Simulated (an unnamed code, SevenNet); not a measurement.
# Equilibrium volume per atom of litharge SnO at several levels of theory

No measured value is used here.

```json
[
 {"level (code)": "SevenNet-0 (SevenNet)", "value (Å³/atom)": "20.88"},
 {"level (code)": "LDA (unnamed code)", "value (Å³/atom)": "16.52"},
 {"level (code)": "PBE (unnamed code)", "value (Å³/atom)": "(withheld)"},
 {"level (code)": "PBEsol+SOC (unnamed code)", "value (Å³/atom)": "17.17"},
 {"level (code)": "PBE-D3(BJ) (unnamed code)", "value (Å³/atom)": "17.51"},
 {"level (code)": "rVV10 (unnamed code)", "value (Å³/atom)": "18.71"},
 {"level (code)": "r²SCAN+rVV10 (unnamed code)", "value (Å³/atom)": "17.12"},
 {"level (code)": "HSE06 (unnamed code)", "value (Å³/atom)": "(withheld)"}
]
```

### Question
Some entries are withheld; supply them.

### Answer

- PBE (unnamed code), value (Å³/atom): 18.97
- HSE06 (unnamed code), value (Å³/atom): 18.10

LDA, PBE, PBEsol+SOC, HSE06: the cell comes from a level without a dispersion term, which matters for the spacing of layers, chains or molecules. Cutoffs and k meshes differ between the levels. The unnamed code's density-functional and Hartree–Fock values are scalar-relativistic unless marked +SOC, with PAW data made under PBE.

Machine-learned potentials (SevenNet-0) are trained on DFT data, which may include these solids.
